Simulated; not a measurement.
A run for the program: R-r2SCAN/def2-TZVPP on C2H6 (SMILES CC).

Input:
```yaml
crystal:
  periodic: [false, false, false]
  atoms:
    - {symbol: C, position_ang: [-0.75865626, 0.08123672, -0.01306026]}
    - {symbol: C, position_ang: [0.75865626, -0.08123672, 0.01306026]}
    - {symbol: H, position_ang: [-1.21870225, -0.60097645, -0.73077536]}
    - {symbol: H, position_ang: [-1.04441456, 1.09685832, -0.29417772]}
    - {symbol: H, position_ang: [-1.19697452, -0.12537618, 0.96538763]}
    - {symbol: H, position_ang: [1.04441456, -1.09685832, 0.29417772]}
    - {symbol: H, position_ang: [1.21870225, 0.60097645, 0.73077536]}
    - {symbol: H, position_ang: [1.19697452, 0.12537618, -0.96538763]}
basis:
  gaussian:
    orbitals: def2-TZVPP
hamiltonian:
  xc: {name: r2SCAN}
accuracy: high
relax: {f_tol: 0.0005, max_steps: 60}
scf: {lower_state_search: off}
output: {forces: true}
```

It printed:

```
WARN dft: RAYON_NUM_THREADS=2 ignored (pool sized by the plan → 2); use --threads N
Functional definition: r2SCAN
these checks for a lower state are left out or cut short: stability, starts, cluster_reference, orbital_swaps, neighbouring_geometries, increment
integrals: 0.35 GiB planned
2810 factors; integrals over basis functions are off by at most 1.9e-9 eV
mean field: 0.73 GiB planned
mean field evaluation 1: about -2162.4683 eV, gradient 6.2e1 eV
mean field evaluation 2: about -2155.4115 eV, gradient 7.8e1 eV
mean field evaluation 4: about -2171.4704 eV, gradient 1.0e0 eV
mean field evaluation 8: about -2171.4741 eV, gradient 6.5e-4 eV
mean field evaluation 16: about -2171.4741 eV, gradient 1.1e-7 eV
mean field -2171.47414802 eV, -79.8002030618 hartree, gradient 1.2e-8 eV, S^2 0.000000; 0 other end points of the search recorded, 0 dependent functions left out
the calculation of the forces begins
reference -2171.47414883 eV, -79.8002030914 hartree; 9, 9 occupied and 137, 137 virtual orbitals, 2810 factors
relax step   1: F+E_penalty+E_count = -2171.47414802 eV  Δ(F+E_penalty+E_count) = +0.000e0 eV  max|allowed force component| = 7.423e-2 eV/Å  Δτ_max = 0.0000 Å  (16 SCF iters, accepted)
these checks for a lower state are left out or cut short: stability, starts, cluster_reference, orbital_swaps, neighbouring_geometries, increment
integrals: 0.35 GiB planned
2810 factors; integrals over basis functions are off by at most 1.9e-9 eV
mean field: 0.73 GiB planned
mean field -2171.47423364 eV, -79.8002062082 hartree, gradient 9.9e-9 eV, S^2 0.000000; 0 other end points of the search recorded, 0 dependent functions left out
the calculation of the forces begins
reference -2171.47423445 eV, -79.8002062378 hartree; 9, 9 occupied and 137, 137 virtual orbitals, 2810 factors
relax step   2: F+E_penalty+E_count = -2171.47423364 eV  Δ(F+E_penalty+E_count) = -8.562e-5 eV  max|allowed force component| = 3.609e-2 eV/Å  Δτ_max = 0.0008 Å  (17 SCF iters, accepted)
these checks for a lower state are left out or cut short: stability, starts, cluster_reference, orbital_swaps, neighbouring_geometries, increment
integrals: 0.35 GiB planned
2810 factors; integrals over basis functions are off by at most 1.9e-9 eV
mean field: 0.73 GiB planned
mean field evaluation 32: about -2171.4743 eV, gradient 6.1e-5 eV
mean field -2171.47425671 eV, -79.8002070558 hartree, gradient 2.4e-8 eV, S^2 0.000000; 0 other end points of the search recorded, 0 dependent functions left out
the calculation of the forces begins
reference -2171.47425751 eV, -79.8002070854 hartree; 9, 9 occupied and 137, 137 virtual orbitals, 2810 factors
relax step   3: F+E_penalty+E_count = -2171.47425671 eV  Δ(F+E_penalty+E_count) = -2.306e-5 eV  max|allowed force component| = 2.706e-3 eV/Å  Δτ_max = 0.0006 Å  (16 SCF iters, accepted)
these checks for a lower state are left out or cut short: stability, starts, cluster_reference, orbital_swaps, neighbouring_geometries, increment
integrals: 0.35 GiB planned
2810 factors; integrals over basis functions are off by at most 1.9e-9 eV
mean field: 0.73 GiB planned
mean field -2171.47425707 eV, -79.8002070691 hartree, gradient 2.7e-8 eV, S^2 0.000000; 0 other end points of the search recorded, 0 dependent functions left out
the calculation of the forces begins
reference -2171.47425787 eV, -79.8002070987 hartree; 9, 9 occupied and 137, 137 virtual orbitals, 2810 factors
relax step   4: F+E_penalty+E_count = -2171.47425707 eV  Δ(F+E_penalty+E_count) = -3.623e-7 eV  max|allowed force component| = 4.855e-4 eV/Å  Δτ_max = 0.0001 Å  (14 SCF iters, accepted)
Total energy: -2171.47425787 eV, -79.8002070987 hartree
Atom 0 at    -0.757209     0.081081    -0.013035 Å, force     0.000486    -0.000051     0.000008 eV/Å
Atom 1 at     0.757209    -0.081081     0.013035 Å, force    -0.000486     0.000051    -0.000008 eV/Å
Atom 2 at    -1.218039    -0.600838    -0.730561 Å, force    -0.000264    -0.000277    -0.000301 eV/Å
Atom 3 at    -1.043801     1.096511    -0.294088 Å, force    -0.000191     0.000431    -0.000118 eV/Å
Atom 4 at    -1.196318    -0.125374     0.965117 Å, force    -0.000255    -0.000079     0.000407 eV/Å
Atom 5 at     1.043801    -1.096511     0.294088 Å, force     0.000191    -0.000431     0.000118 eV/Å
Atom 6 at     1.218039     0.600838     0.730561 Å, force     0.000264     0.000277     0.000301 eV/Å
Atom 7 at     1.196318     0.125374    -0.965117 Å, force     0.000255     0.000079    -0.000407 eV/Å
Dipole moment:    -0.000000     0.000000     0.000000 e Å
Checks for a lower state left out: stability, starts, cluster_reference, orbital_swaps, neighbouring_geometries, increment
```

The run converged.

Cost: very roughly 17 core-seconds.
